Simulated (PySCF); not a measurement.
**Nonlinear optical response: tert-butylamine (CC(C)(C)N, C$_{4}$H$_{11}$N)**

Geometry (Å), atoms numbered from 1 in this order:
```xyz
16

C    -0.1457   -1.3891   -0.4094
C    -0.0361    0.0359    0.1355
C    -1.0972    0.9170   -0.5097
C     1.3504    0.5936   -0.1570
N    -0.2374    0.0964    1.5845
H    -1.1321   -1.8094   -0.1930
H     0.0031   -1.4201   -1.4926
H     0.6062   -2.0364    0.0512
H    -2.1008    0.5442   -0.2831
H    -1.0217    1.9385   -0.1328
H    -0.9851    0.9321   -1.5961
H     1.5426    0.6197   -1.2320
H     2.1237   -0.0265    0.3063
H     1.4421    1.6056    0.2415
H    -1.1529   -0.2701    1.8217
H     0.4409   -0.4943    2.0533
```

The calculation used PySCF, quadratic response CAM-B3LYP/def2-TZVPD first hyperpolarisability, Taylor convention, gas phase. Geometry: PBE0-D3(BJ)/def2-TZVP.

(1) What is the first hyperpolarisability, and how does it disperse?

(2) Which lowest excitations, dipole and polarisabilities go with it?

Results:

(1) In au, Taylor convention; the vector part is βᵢ = ⅓ Σⱼ (βᵢⱼⱼ + βⱼᵢⱼ + βⱼⱼᵢ); β∥ is 3/5 of the vector part along the dipole, the dipole points from − to +:
```csv
process,λ (nm),β vector norm,β∥,β HRS,depolarisation ratio
"static β(0;0,0)",∞,37.1,-22.2,26.3,2.12
"second harmonic β(−2ω;ω,ω)",1907,38.8,-23.1,27.2,2.14
"Pockels β(−ω;ω,0)",1907,37.6,-22.5,–,–
"second harmonic β(−2ω;ω,ω)",1064,43.2,-25.6,29.4,2.19
"Pockels β(−ω;ω,0)",1064,38.9,-23.2,–,–
```

(2) S1 6.10 eV (f = 0.038); S2 7.28 eV (f = 0.002); S3 7.32 eV (f = 0.004); dipole 1.25 D; isotropic α 61.2 au static, 61.4 au at 1907 nm, 61.7 au at 1064 nm, 61.8 au at 953.5 nm, 63.0 au at 532 nm.

The PySCF run behind this (16 atoms in its input) needed 52 s on one thread of Arm Neoverse V1, with a peak memory of 1.1 GiB. The host was shared with other jobs.
